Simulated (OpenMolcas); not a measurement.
# C5H8O (Methyl cyclopropyl ketone) at O3LYP/ANO-RCC-VDZ (DKH2)

Aim: the vertical ionisation energy of C5H8O (Methyl cyclopropyl ketone) at O3LYP/ANO-RCC-VDZ (DKH2), from 2 runs. 

Program for the calculation: OpenMolcas 26.06.

### 1 Starting point

C5H8O has 14 atoms, charge 0, and is taken as a singlet. SMILES: `CC(=O)C1CC1`. Geometry: relaxed at GFN2-xTB. This is one conformer, not always the lowest.

Bond lengths: C1–C2 1.510 Å, C2–O3 1.208 Å, C2–C4 1.484 Å, C4–C5 1.513 Å, C4–C6 1.513 Å, C5–C6 1.483 Å, C1–H7 1.087 Å, C1–H8 1.088 Å, C1–H9 1.088 Å, C4–H10 1.082 Å, C5–H11 1.079 Å, C5–H12 1.079 Å, C6–H13 1.079 Å, C6–H14 1.079 Å. Some angles: C1–C2–O3 122.8°, C1–C2–C4 114.5°, O3–C2–C4 122.7°, C2–C4–C5 117.4°, C2–C4–C6 117.7°, C5–C4–C6 58.7°, C4–C5–C6 60.6°, C4–C6–C5 60.7°, C2–C1–H7 110.2°, C2–C1–H8 109.6°.

### 2 A single-point energy at O3LYP/ANO-RCC-VDZ (DKH2)

struct.xyz

```xyz
14

C      0.364090    -0.209010     2.115480
C     -0.073930    -0.627950     0.732460
O     -0.487920    -1.735850     0.484910
C      0.050950     0.430490    -0.299610
C      0.462850     0.002110    -1.691540
C     -0.938570     0.418870    -1.443570
H      0.262460    -1.039260     2.809070
H     -0.246340     0.625720     2.454530
H      1.401410     0.118420     2.086370
H      0.401630     1.390380     0.055080
H      1.120420     0.657020    -2.242380
H      0.657340    -1.050720    -1.828900
H     -1.693920    -0.351480    -1.413080
H     -1.280490     1.371240    -1.818840
```

job.input

```
* C5H8O Kohn-Sham DFT

&GATEWAY
  Coord=struct.xyz
  Basis=ANO-RCC-VDZ
  Group=NoSym

&SEWARD

&SCF
  KSDFT=O3LYP
  PrOrbitals=0
```

Launch:

```
$ export MOLCAS_MEM=1860
$ pymolcas job.input > job.log
```

Log:

```text
--- Start Module: gateway ---
[...]
--- Stop Module: gateway /rc=_RC_ALL_IS_WELL_ ---
--- Start Module: seward ---
[...]
      Basis functions           70
--- Stop Module: seward /rc=_RC_ALL_IS_WELL_ ---
[...]
--- Start Module: scf ---
[...]
       Convergence after  14 Iterations
[...]
::    Total KS-DFT energy                            -270.5621087539
[...]
      Total spin, S                                     0.0000000000
[...]
      Total electronic charge=   46.000000
      Total            charge=   -0.000000
[...]
      Dipole Moment (debye):
      Origin of the operator (angstrom)=   -0.1046   -0.3076    0.0097
                   X=  1.0162E+00               Y=  3.0179E+00               Z=  2.4548E-02           Total=  3.1845E+00
      Quadrupole Moment (debye*angstrom):
[...]
--- Stop Module: scf /rc=_RC_ALL_IS_WELL_ ---
[...]
```

It took 22 s on 1 thread of Intel Xeon Platinum 8488C (Sapphire Rapids), shared host; peak memory 0.44 GiB.

### 3 The doublet cation

struct.xyz is that of step 2.

job.inp

```
* C5H8O Kohn-Sham DFT
>>> EXPORT MOLCAS_PRINT=2
&GATEWAY
Coord=struct.xyz
Basis=ANO-RCC-VDZ
Group=NoSym
&SEWARD
&SCF
UHF
Charge=1
Spin=2
KSDFT=O3LYP
PrOrbitals=0
```

Launch:

```
$ export MOLCAS_MEM=1860
$ pymolcas job.inp > job.log
```

Log:

```text
--- Start Module: gateway ---
[...]
--- Stop Module: gateway /rc=_RC_ALL_IS_WELL_ ---
--- Start Module: seward ---
[...]
      Basis functions           70
--- Stop Module: seward /rc=_RC_ALL_IS_WELL_ ---
[...]
--- Start Module: scf ---
[...]
       Convergence after  22 Iterations
[...]
::    Total KS-DFT energy                            -270.2189297498
[...]
      Total spin, S                                     0.5029522628
[...]
      Total electronic charge=   45.000000
      Total            charge=    1.000000
[...]
      Dipole Moment (debye):
      Origin of the operator (angstrom)=   -0.1046   -0.3076    0.0097
                   X=  9.3524E-01               Y=  1.8969E+00               Z=  1.4130E+00           Total=  2.5436E+00
      Center of Charge (angstrom)
[...]
--- Stop Module: scf /rc=_RC_ALL_IS_WELL_ ---
[...]
```

It took 40 s on 1 thread of Intel Xeon Platinum 8488C (Sapphire Rapids), shared host; peak memory 0.43 GiB.

### 4 Outcome

At O3LYP/ANO-RCC-VDZ (DKH2):

| quantity | value |
| --- | --- |
| singlet C5H8O: total energy | -270.56211 Eh |
| singlet C5H8O: dipole moment | 3.18 D |
| singlet C5H8O: HOMO energy | -6.37 eV |
| singlet C5H8O: LUMO energy | -0.94 eV |
| singlet C5H8O: HOMO–LUMO gap | 5.43 eV |
| doublet cation: total energy | -270.21893 Eh |
| doublet cation: HOMO energy (highest over α and β) | -13.93 eV |
| doublet cation: LUMO energy (lowest over α and β) | -12.23 eV |
| doublet cation: ⟨S²⟩ | 0.756 |
| vertical ionisation energy (to the doublet cation) | 9.338 eV |

**Reading.** The vertical ionisation energy comes to 9.34 eV (901 kJ/mol). The negative HOMO energy of the first species, 6.37 eV, lies 2.97 eV below that difference. Mulliken charges (singlet C5H8O) run from -0.37 on O3 to +0.29 on C2. Mulliken charges (doublet cation) run from -0.20 on C1 to +0.28 on C2; they depend strongly on the basis.
